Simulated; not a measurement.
Ideal-gas functions of `[AlH2][SiH2]Cl` at 500 K and 1 bar, from a frequency run at PBE0-D4/def2-TZVP.

Molar mass 94.55 g/mol, point group Cs (symmetry number 1), electronic degeneracy 1, moments of inertia 54.296, 211.535, 252.38 u Å². Harmonic wavenumbers (cm⁻¹, unscaled): 58, 71, 310, 394, 515, 515, 554, 679, 745, 807, 939, 1919, 1933, 2206, 2216.

Use S(trans) = R[1.5 ln M + 2.5 ln T − 1.1517]; rotational temperatures θ = 24.2544 K / I; S(rot) = R[ln(√π/σ · √(T³/θAθBθC)) + 1.5]; for each mode x = 1.438777 ν̃/T, S = R[x/(eˣ − 1) − ln(1 − e⁻ˣ)] and H = RT x/(eˣ − 1); 1 cm⁻¹ = 0.0119627 kJ/mol; R = 8.31446 J/(mol·K).

Problem. By hand: the entropy, in J/(mol·K).

Solution. Translation 176.3. Rotation: θ = 0.4467, 0.1147, 0.0961 K, giving 116.8. Vibration, mode by mode: 23.21, 21.53, 9.53, 7.70, 5.77, 5.77, 5.27, 3.95, 3.40, 2.96, 2.19, 0.22, 0.21, 0.11, 0.10, in all 91.9. Electronic 0.0. Sum 385.0 J/(mol·K).

Problem. By hand: H − E and G − E in kJ/mol, counted from the electronic energy.

Solution. Zero-point energy ½ × 13861 × 0.0119627 = 82.9; thermal vibration 22.3; translation, rotation and pV give 4 RT = 16.6. H − E = 121.8 kJ/mol, and G − E = 121.8 − 500 × 385.0/1000 = -70.7 kJ/mol.

Vibration gives 24 % of the entropy, 44.7 J/(mol·K) of it from the modes under 150 cm⁻¹: soft modes count most, and the harmonic formula is weakest for them.

Wall times of runs on this molecule (7 atoms): PBE0-D4/def2-TZVP relaxation, 58 s; PBE0-D4/def2-TZVP vibrational analysis, 69 s. They ran on 2 threads of Arm Neoverse V1. The hosts were shared, and the program was a development build.
